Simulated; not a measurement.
Mulliken charges of C₃H₃F₃ (`F/C=C\C(F)F`) from ωB97M-V/def2-TZVPP (PBE0-D4/def2-TZVP geometry).

```csv
atom,x (Å),y (Å),z (Å),charge (e)
F1,-1.343,-0.894,1.310,-0.187
C2,-0.079,-0.470,1.318,0.129
C3,0.492,0.088,0.267,-0.169
C4,-0.193,0.306,-1.031,0.296
F5,0.480,-0.336,-2.024,-0.195
F6,-0.181,1.629,-1.345,-0.195
H7,0.405,-0.636,2.273,0.115
H8,1.523,0.410,0.344,0.121
H9,-1.229,-0.039,-1.043,0.085
```

By hand: the dipole of these point charges (1 e Å = 4.8032 D).

Σ q r = (0.169, -0.097, 0.446) e Å, of length 0.487 e Å = 2.34 D.

How does the dipole of the full density compare? (Estimate.)

Computed: (0.097, -0.120, 0.443) e Å, 2.25 D; the point charges give 1.04 times that, at 9° from its direction.

Point charges leave out the atoms' own dipoles, such as those of lone pairs, and Mulliken's split depends on the basis, so the close match here is no proof of good charges.

Wall times of runs on this molecule (9 atoms): PBE0-D4/def2-TZVPP single point, 1.7 s; wB97M-V/def2-TZVPP single point, 6.5 s; PBE0-D4/def2-TZVP relaxation, 16 s. They ran on 4 threads of AMD EPYC 7B13. The hosts were shared with other jobs. The program was a development build.
